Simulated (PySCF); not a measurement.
Gas-phase reaction: SiHCl + 4 C5H6 (cyclopentadiene) + SiHCl3 ⇌ 2 CH3SiHCl2 + 3 C6H6

Method: PySCF energies plus ideal-gas RRHO corrections (1 bar). † marks an energy on the PBE0/def2-TZVP geometry and frequencies; other levels use their own. CCSD(T) freezes the core. 6-31G* has spherical d functions here. All species are closed-shell singlets. B3LYP is the form with VWN-RPA correlation. SiHCl: computed as isolated molecules; such fragments, hydroxides, amides, oligomers or adducts are transient or little studied in the gas. CCSD(T) isn't extrapolated to the basis-set limit.

CCSD(T)/def2-SVP† gives ΔH°(298 K) = -617 kJ.

**Question.** What do B3LYP/6-31G*, HF/def2-TZVP†, PBE0/def2-TZVP give?

**Answer.** B3LYP/6-31G*: -667 kJ; HF/def2-TZVP†: -671 kJ; PBE0/def2-TZVP: -655 kJ. For scale, ΔH°(298 K) is -617 kJ at this level, -643 kJ at ωB97M-V/def2-TZVP†, and runs from -698 to -450 kJ over the 18 levels computed.
